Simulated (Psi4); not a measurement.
# PBE0/6-311+G(d,p) (sweep point 3) run of BH3O (SMILES BO)

What is the vertical singlet–triplet gap of BH3O at PBE0/6-311+G** (sweep point 3)? 

The results are computed with Psi4 1.11.

4 further runs of the same task are left out: 4 set aside as unsound or not needed.

## Step 1: Starting point

BH3O: 5 atoms, total charge 0, spin state singlet. SMILES: `BO`. The coordinates come from a PBE0-D4/def2-TZVP relaxation.

Bond lengths: B1–O2 1.348 Å, B1–H3 1.196 Å, B1–H4 1.202 Å, O2–H5 0.961 Å. Angles: B1–O2–H5 113.5°, O2–B1–H3 116.8°, O2–B1–H4 120.7°, H3–B1–H4 122.5°.

## Step 2: A single-point energy at PBE0/6-311+G(d,p) (sweep point 3)

calc.in reads:

```
memory 1600 MB

molecule m {
  B     -0.226600    -0.352800     0.074700
  O      0.413500     0.801800     0.345900
  H     -0.820300    -0.865500     0.977800
  H     -0.190600    -0.828900    -1.028100
  H      0.874000     1.171800    -0.411700
  units angstrom
  symmetry c1
}

set puream true
set scf_type pk
set dft_radial_points 35
set dft_spherical_points 110

E, wfn = energy('pbe0/6-311+G**', return_wfn=True)
```

On the command line:

```bash
$ psi4 calc.in calc.out -n 1
```

calc.out (excerpt; [...] marks lines left out):

```text
[...]
  Running in c1 symmetry.
[...]
  Nuclear repulsion =   30.404687954616726
[...]
  Multiplicity = 1
[...]
  Nalpha       = 8
  Nbeta        = 8
[...]
    Number of basis functions: 62
[...]
   @RKS iter   1:  -101.65578560173596   -4.77181e-01   1.03223e-02 ADIIS/DIIS
[...]
   @RKS iter   7:  -101.81470082820780   -2.13804e-08   4.27747e-07 DIIS
[...]
    Orbital Energies [Eh]
    ---------------------
    Doubly Occupied:
       1A    -19.237985     2A     -6.802196     3A     -1.074953
       4A     -0.599259     5A     -0.479727     6A     -0.420582
       7A     -0.394963     8A     -0.326836
[...]
  @RKS Final Energy:  -101.81470082820780
   => Energetics <=
    Nuclear Repulsion Energy =             30.4046879546167261
    One-Electron Energy =                -198.3691451224817683
    Two-Electron Energy =                  76.5101695519909981
    DFT Exchange-Correlation Energy =     -10.3604132123337571
    Empirical Dispersion Energy =           0.0000000000000000
    VV10 Nonlocal Energy =                  0.0000000000000000
    Total Energy =                       -101.8147008282078048
[...]
 Multipole Moments:
 ------------------------------------------------------------------------------------
     Multipole            Electronic (a.u.)      Nuclear  (a.u.)        Total (a.u.)
 ------------------------------------------------------------------------------------
 L = 1.  Multiply by 2.5417464519 to convert [e a0] to [Debye]
 Dipole X            :          0.4357677           -0.1573340            0.2784337
 Dipole Y            :          0.8465492           -0.6718001            0.1747491
 Dipole Z            :          0.3086012           -0.8681921           -0.5595909
 Magnitude           :                                                    0.6490027
[...]
```

Wall time 2.2 s (1 thread of Intel Xeon 6975P-C (Granite Rapids), shared host); peak memory 0.25 GiB.

## Step 3: The triplet, same level

job.inp reads:

```
memory 1600 MB

molecule {
  0 3
  B     -0.226600    -0.352800     0.074700
  O      0.413500     0.801800     0.345900
  H     -0.820300    -0.865500     0.977800
  H     -0.190600    -0.828900    -1.028100
  H      0.874000     1.171800    -0.411700
  symmetry c1
}

set reference uks
set puream true
set scf_type pk
set dft_radial_points 35
set dft_spherical_points 110
set maxiter 150

e = energy('pbe0/6-311+G**')
```

On the command line:

```bash
$ psi4 -n 1 job.inp job.out
```

job.out (excerpt; [...] marks lines left out):

```text
[...]
  Running in c1 symmetry.
[...]
  Nuclear repulsion =   30.404687954616726
[...]
  Multiplicity = 3
[...]
  Nalpha       = 9
  Nbeta        = 7
[...]
    Number of basis functions: 62
[...]
   @UKS iter   1:  -101.42642193530190   -2.47818e-01   1.03459e-02 ADIIS/DIIS
[...]
   @UKS iter  10:  -101.60084970426766   -6.05192e-09   4.99628e-07 DIIS
[...]
   @S^2 Observed:                2.004700830E+00
[...]
    Orbital Energies [Eh]
    ---------------------
    Alpha Occupied:
       1A    -19.258262     2A     -6.797761     3A     -1.096518
       4A     -0.626313     5A     -0.540138     6A     -0.467200
       7A     -0.420521     8A     -0.398787     9A     -0.126875
    Alpha Virtual:
      10A     -0.010045    11A      0.023486    12A      0.035010
      13A      0.048405    14A      0.100916    15A      0.122688
      16A      0.158528    17A      0.177553    18A      0.198235
      19A      0.204572    20A      0.240209    21A      0.258402
      22A      0.359436    23A      0.376618    24A      0.382631
      25A      0.467570    26A      0.504977    27A      0.553253
[...]
  @UKS Final Energy:  -101.60084970426766
   => Energetics <=
    Nuclear Repulsion Energy =             30.4046879546167261
    One-Electron Energy =                -197.9499701733348331
    Two-Electron Energy =                  76.2522203038646182
    DFT Exchange-Correlation Energy =     -10.3077877894141690
    Empirical Dispersion Energy =           0.0000000000000000
    VV10 Nonlocal Energy =                  0.0000000000000000
    Total Energy =                       -101.6008497042676595
[...]
 Multipole Moments:
 ------------------------------------------------------------------------------------
     Multipole            Electronic (a.u.)      Nuclear  (a.u.)        Total (a.u.)
 ------------------------------------------------------------------------------------
 L = 1.  Multiply by 2.5417464519 to convert [e a0] to [Debye]
 Dipole X            :          0.4819956           -0.1573340            0.3246617
 Dipole Y            :          0.9151500           -0.6718001            0.2433499
 Dipole Z            :          0.2987239           -0.8681921           -0.5694681
 Magnitude           :                                                    0.6992270
[...]
```

Wall time 2.6 s (1 thread of Intel Xeon 6975P-C (Granite Rapids), shared host); peak memory 0.25 GiB.

## Step 4: Results

Level: PBE0/6-311+G** (sweep point 3).

| quantity | value |
| --- | --- |
| singlet: total energy | -101.81470 Eh |
| singlet: dipole moment | 1.65 D |
| singlet: HOMO energy | -8.89 eV |
| singlet: LUMO energy | -0.55 eV |
| singlet: HOMO–LUMO gap | 8.35 eV |
| triplet: total energy | -101.60085 Eh |
| triplet: dipole moment | 1.78 D |
| triplet: HOMO energy (highest over α and β) | -3.45 eV |
| triplet: ⟨S²⟩ | 2.005 |
| vertical energy of the triplet above the singlet | 5.819 eV |

In words: At this shape the triplet lies 5.82 eV (134 kcal/mol) above the singlet.
